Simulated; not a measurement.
# CH₂B (doublet): inputs that go wrong at a displaced geometry (v2)

3 inputs are run for CH₂B (doublet) as typed; the log has to tell whether the result can be used and what must change.

The runs use an electronic-structure code, Gaussian basis; the settings change from run to run.

13 further runs of the same task are left out: 2 that didn't finish, 11 set aside as unsound or not needed. Runs told in other sessions of the task aren't counted.

## 1. The geometry

The geometry is a PBE0/def2-TZVP stationary point (not a proven minimum) with its atoms shifted at random (size 0.100 Å).

4 atoms, charge 0, spin multiplicity 2.

Atoms are counted from 1 here; the program's logs count them from 0.

Bond lengths: B1–C2 1.349 Å, B1–H3 1.179 Å, C2–H4 1.075 Å. Angles: C2–B1–H3 168.7°, B1–C2–H4 163.6°.

## 2. Input 1

Input file in.yaml:

```yaml
crystal:
  periodic: [false, false, false]
  atoms:
    - {symbol: B, position_ang: [0.064568, 0.023749, 0.640152]}
    - {symbol: C, position_ang: [-0.100306, 0.032123, -0.698300]}
    - {symbol: H, position_ang: [-0.023685, -0.000301, 1.816026]}
    - {symbol: H, position_ang: [0.059423, -0.055571, -1.757878]}
basis:
  gaussian: {orbitals: cc-pVDZ}
magnetization: {spin_polarized: false, initial_magnetization: 1}
correlation: {method: sc_nevpt2, electrons: outside_noble_gas}
accuracy: high
output: {forces: true}
```

Started as:

```bash
$ dft run in.yaml --threads 1 --pin off --events-out ev --progress --plain --max-ram 2393MiB
```

What it wrote:

```text
Error: this correlation method needs an active space: name one as the reference
```

Wall time 0.03 s (1 thread of Arm Neoverse V1, shared host).

Diagnosis: The run was refused. This method needs an active space and has none. Cure: add an active_space block.

## 3. Input 2

Input file in.yaml:

```yaml
crystal:
  periodic: [false, false, false]
  atoms:
    - {symbol: B, position_ang: [0.064568, 0.023749, 0.640152]}
    - {symbol: C, position_ang: [-0.100306, 0.032123, -0.698300]}
    - {symbol: H, position_ang: [-0.023685, -0.000301, 1.816026]}
    - {symbol: H, position_ang: [0.059423, -0.055571, -1.757878]}
basis:
  gaussian: {orbitals: cc-pVDZ}
magnetization: {spin_polarized: false, initial_magnetization: 2}
correlation: {method: bccd, electrons: all}
output: {forces: true}
```

The command is unchanged.

What it wrote:

```text
Error: a molecule whose nuclei and cores have a total charge of 13 cannot have a net charge of 0 together with 2 unpaired electrons
```

Wall time 0.03 s (1 thread of Arm Neoverse V1, shared host).

What is wrong: The run was refused. The number of unpaired electrons doesn't fit the electron count. To mend it, make charge and initial_magnetization agree.

## 4. Input 3

Input file in.yaml:

```yaml
crystal:
  periodic: [false, false, false]
  atoms:
    - {symbol: B, position_ang: [0.064568, 0.023749, 0.640152]}
    - {symbol: C, position_ang: [-0.100306, 0.032123, -0.698300]}
    - {symbol: H, position_ang: [-0.023685, -0.000301, 1.816026]}
    - {symbol: H, position_ang: [0.059423, -0.055571, -1.757878]}
basis:
  gaussian: {orbitals: cc-pVDZ}
magnetization: {spin_polarized: false, initial_magnetization: 1}
correlation: {method: sc_nevpt2, electrons: all, active_space: {window: {electrons: 3, orbitals: 3}, places: [1, 2]}}
accuracy: high
```

Launched as before.

What it wrote:

```text
Error: invalid value for `correlation.active_space`: name one of window, places and ras
```

It took 0.03 s on 1 thread of Arm Neoverse V1, shared host.

**Diagnosis.** The run was refused. The active space is defined twice. To mend it, keep one definition.

## 5. How the runs ended

```tsv
input	level	ended	cause	time
1	'sc_nevpt2'/cc-pVDZ	refused	this method needs an active space and has none	0.03 s
2	BCCD on ROHF/cc-pVDZ	refused	the number of unpaired electrons doesn't fit the electron count	0.03 s
3	NEVPT2(3,3)/cc-pVDZ	refused	the active space is defined twice	0.03 s
```

3 refused.
